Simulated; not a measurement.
# C4H8O: the cost of one run

Program: an electronic-structure code, driven from Python. Level of theory: B3LYP/def2-SVP. These are calculated values, not measurements.

## Step 1: Starting point

The script builds its own geometries from the SMILES CC(C)C=O.

No structure file is read: the coordinates are typed or built in the script.

## Step 2: The code

conformers_c4h8o.py

```python
"""Conformer energies of C4H8O."""

import dft as az
from rdkit import Chem
from rdkit.Chem import AllChem

BASIS = "def2-SVP"
FUNCTIONAL = "b3lyp"

rd = Chem.AddHs(Chem.MolFromSmiles("CC(C)C=O"))
ids = list(AllChem.EmbedMultipleConfs(rd, numConfs=20, randomSeed=463, pruneRmsThresh=0.4))
field = [energy for _, energy in AllChem.MMFFOptimizeMoleculeConfs(rd)]
distinct = {round(e, 2): i for i, e in zip(ids, field)}
chosen = sorted(distinct.items())[:3]
found = []
for force_field, index in chosen:
    mol = az.Crystal.molecule()
    for atom, xyz in zip(rd.GetAtoms(), rd.GetConformer(index).GetPositions()):
        mol = mol.atom(atom.GetSymbol(), xyz.round(5).tolist())
    model = (
        mol.calculation()
        .basis(gaussian=BASIS)
        .functional(FUNCTIONAL)
    )
    found.append(model.run().report["free_energy_ev"])
print("conformer   MMFF (kcal/mol)   this level (kJ/mol)")
for (force_field, index), e in zip(chosen, found):
    print(f"{index:9d} {force_field - chosen[0][0]:17.2f} {96.485332 * (e - min(found)):17.3f}")
```

## Step 3: What the engine is handed

The engine receives this input (first run):

```yaml
crystal:
  periodic: [false, false, false]
  atoms:
    - { symbol: C, position_ang: [-0.5386, 1.10395, 0.68916] }
    - { symbol: C, position_ang: [0.0452, -0.25555, 0.32429] }
    - { symbol: C, position_ang: [1.25614, -0.1048, -0.58896] }
    - { symbol: C, position_ang: [-0.97972, -1.14381, -0.35429] }
    - { symbol: O, position_ang: [-2.15968, -0.84951, -0.51609] }
    - { symbol: H, position_ang: [0.20641, 1.72495, 1.19735] }
    - { symbol: H, position_ang: [-0.88232, 1.64278, -0.20082] }
    - { symbol: H, position_ang: [-1.39757, 0.9923, 1.35978] }
    - { symbol: H, position_ang: [0.35133, -0.77066, 1.24224] }
    - { symbol: H, position_ang: [0.98252, 0.37516, -1.53527] }
    - { symbol: H, position_ang: [1.68839, -1.08212, -0.83027] }
    - { symbol: H, position_ang: [2.03417, 0.49918, -0.11074] }
    - { symbol: H, position_ang: [-0.60628, -2.13186, -0.67638] }
basis:
  gaussian:
    orbitals: def2-SVP
hamiltonian:
  xc: b3lyp
```

## Step 4: Running it

Run with:

```bash
> python conformers_c4h8o.py
```

Q: Estimate wall time and peak memory on 1 thread of Arm Neoverse V1, shared host.

About 7.3 s, with a peak of 0.31 GiB.
